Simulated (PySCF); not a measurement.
1,3-Cyclopentadiene, C₅H₆, SMILES C1=CCC=C1, point group C2v.

Level: PBE0/pcSseg-1 in PySCF (density fitting, grid level 2); geometry and Hessian at that level, cubic constants and property derivatives from steps of ±0.6 along each species' dimensionless normal coordinates, second-order vibrational perturbation theory. The parent has the commonest isotopes.

Equilibrium geometry (Å):

```tsv
atom	x	y	z
C1	0.4915	1.1891	-0.2228
C2	-0.8090	0.8634	-0.1208
C3	-0.9262	-0.6064	0.1249
C4	0.4948	-1.0696	0.1482
C5	1.3037	-0.0151	-0.0553
H6	0.8907	2.1835	-0.4011
H7	-1.6552	1.5384	-0.2001
H8	-1.5101	-1.1096	-0.6615
H9	-1.4462	-0.8255	1.0705
H10	0.7984	-2.0996	0.3062
H11	2.3891	-0.0380	-0.0919
```

An isotope shift is δ(isotopologue) − δ(parent), that is, the negative of the change in the averaged GIAO shielding; n counts bonds from the nearest label (0: the labelled atom itself). These are computed values; those of heavy atoms are rounded to 5 ppb, about the numerical noise. One-bond deuterium shifts of ¹³C at such levels come out too large, by a quarter to a half.

Problem. What isotope shifts arise with ²H at 8?

Solution. 
```
nucleus  n  0 K (ppb)  250 K (ppb)
     H8  0       -116         -112
     C3  1       -335         -325
     C2  2         20           15
     C4  2         20           15
     H9  2        -23          -23
     C1  3         80           65
     C5  3         80           65
     H7  3         -2           -2
    H10  3         -2           -2
     H6  4         -2           -2
    H11  4         -2           -2
```

Timing: the PySCF run behind this (11 atoms in its input) needed 27 min of wall time on one thread of Arm Neoverse V1, with a peak memory of 0.63 GiB. The host was shared, so the time is rough.
